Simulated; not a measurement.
One start relaxed at several levels (unnamed code in def2-TZVP; correlated levels with the program's default frozen cores; PBE unrestricted, r2SCAN unrestricted, B3LYP (VWN5) unrestricted, PBE0 unrestricted, CCSD(T) unrestricted): AlH3, multiplicity 1.

```xyz
4

Al    -0.0174    -0.0320     0.0042
H      0.6512    -0.4216     1.3427
H     -0.3125     1.5111    -0.2738
H     -0.3214    -1.0576    -1.0731
```
Charge 0, spin multiplicity 1.

CCSD(T) started from a stationary point reached with PBE0/def2-TZVP. Bonds are judged by distance (1.2 times the sum of covalent radii, 1.32 for bridging hydrogen, 1.5 where pieces are held stiffly; atoms across a flat four-ring of two O, N, S or halogen bridges, and doubly bridged s-block atoms, are not joined).

```tsv
level	first stationary point	lowering from it (kcal/mol)	final structure	point group	Al–H bonds (Å)	lowest mode (cm⁻¹)	rough cost (core-s, shared machine)
PBE	minimum	0.0	same bonds, trigonal planar	D3h	1.596	681	20
r2SCAN	minimum	0.0	same bonds, trigonal planar	D3h	1.584	704	40
B3LYP (VWN5)	minimum	0.0	same bonds, trigonal planar	D3h	1.581	710	20
PBE0	minimum	0.0	same bonds, trigonal planar	D3h	1.586	704	20
CCSD(T)	minimum	0.0	same bonds, trigonal planar	D3h	1.581	718	80 (from a pre-relaxed start)
```

No other multiplicity that converged ends lower.
PBE, r2SCAN, B3LYP (VWN5), PBE0: At the end point <S²> = 0.00.
CCSD(T): At the end point <S²> of the reference = 0.00.
